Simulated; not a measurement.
C5⁺. Total charge 1; doublet. Geometry relaxed at PBE-D4/def2-SVP.

Cartesian coordinates in Å:
```
C 0.000 0.001 -0.001
C -0.677 -1.613 -1.905
C -0.341 -0.811 -0.958
C 0.341 0.811 0.959
C 0.678 1.612 1.906
```

The structure comes from a short search, and lower isomers may exist.

Problem. Estimate the harmonic wavenumbers at UKS PBE-D4/def2-SVP (unscaled). Is this a minimum?

Solution. 195i, 144i, 144i, 288, 288, 360, 360, 790, 1675, 2042 cm⁻¹. No: 3 imaginary modes, a saddle point. Zero-point energy 34.7 kJ/mol. Run time 14 s (4 threads of Arm Neoverse V2 on a shared host).
